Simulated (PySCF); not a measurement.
Run record: EPR job, `[H]/N=C([CH2])\C=N\C` [radical].

Method: UKS B3LYP, pcH-1 on C H N, non-relativistic, mean-field spin-orbit, GIAO (PySCF 2.14.0). Geometry: GFN2-xTB. The input is one job of a driver script: a line of settings, then coordinates in Å.

Command:
```bash
OMP_NUM_THREADS=1 python probes_run.py task.json out
```

Input:
```
{"job": {"kind": "epr", "basis": "pcH-1"}, "charge": 0, "multiplicity": 2}
C     -2.334130    -0.839716     0.148405
C     -1.343390     0.132438     0.214422
N     -1.666089     1.360607     0.518907
C      0.054394    -0.266922    -0.066620
N      0.971317     0.592364    -0.011715
C      2.326089     0.246901    -0.274530
H     -3.354222    -0.568943     0.348409
H     -2.107297    -1.861073    -0.098989
H     -0.851173     1.971828     0.533866
H      0.230505    -1.324208    -0.317040
H      2.915755     0.494925     0.609289
H      2.471522    -0.811990    -0.529512
H      2.682330     0.874275    -1.092618
```

Estimate the output.

```
UKS, coarse grid
  cycle   1  E = -266.02274213  |g| = 3.24e-01
  cycle   2  E = -265.91639490  |g| = 5.87e-01
  cycle   3  E = -266.07467648  |g| = 9.65e-02
  cycle   4  E = -266.07904932  |g| = 3.81e-02
  cycle   5  E = -266.07991928  |g| = 1.07e-02
  cycle   6  E = -266.08000439  |g| = 8.51e-03
  cycle   7  E = -266.08006145  |g| = 3.47e-03
  cycle   8  E = -266.08007402  |g| = 1.92e-03
  cycle   9  E = -266.08007776  |g| = 5.80e-04
UKS, final grid
  cycle   1  E = -266.08008379  |g| = 5.62e-04
  cycle   2  E = -266.08008389  |g| = 8.22e-04
  cycle   3  E = -266.08008425  |g| = 1.99e-04
  cycle   4  E = -266.08008433  |g| = 1.99e-04
  cycle   5  E = -266.08008441  |g| = 5.62e-05
  cycle   6  E = -266.08008441  |g| = 2.21e-05
E = -266.08008441 Eh   <S^2> = 0.7851 (exact 0.7500)
g shifts (ppm)      1          2          3
  rmc          -170       -170       -170
  gc             -9         37         38
  oz_so          11        788       3229
  total        -169        655       3096
hyperfine (MHz)  atom isotope    a_iso     a_fc   dipolar eigenvalues
    0   13C      57.87      57.87    -56.73    -55.20    111.93
    1   13C     -50.60     -50.60    -29.58     11.25     18.33
    2   14N      18.62      18.62    -26.21    -25.23     51.44
    3   13C       7.49       7.49     -3.36     -1.79      5.14
    4   14N      -2.77      -2.77     -5.33      2.47      2.86
    5   13C       2.41       2.41     -0.26     -0.06      0.33
    6    1H     -44.92     -44.92    -23.77     -2.23     26.00
    7    1H     -45.85     -45.85    -27.65     -0.84     28.50
    8    1H     -38.17     -38.17    -32.07     -5.52     37.59
    9    1H      -2.54      -2.54     -1.98     -1.96      3.94
   10    1H      -8.02      -8.02     -0.44     -0.19      0.64
   11    1H      -0.16      -0.16     -0.69     -0.44      1.12
   12    1H      -7.84      -7.84     -0.44     -0.20      0.63
```

rmc, gc and oz_so are the mass-correction, gauge-correction and orbital-Zeeman/spin–orbit parts of the g shift along its three principal axes; a_iso is the isotropic hyperfine coupling and a_fc its Fermi-contact part. Atoms in this output count from 0.

Get g_iso from the total shifts.

Their mean is 1194 ppm; added to g_e = 2.002319 it gives 2.00351.

How far is ⟨S²⟩ from the pure-spin value?

S = 0.5 gives S(S+1) = 0.75; the run has 0.7851, 0.0351 more.

Main results: ⟨S²⟩ 0.785; g_iso 2.0035.

Isolated species at its GFN2-xTB geometry (one conformer only).

Time: 32 s of wall time (with the writing of density and orbital grids); peak memory 0.76 GiB. Hardware: one thread, Arm Neoverse V2 (aarch64), on a shared host.
Labels such as C1 count atoms from 1, the log's own numbers from 0.
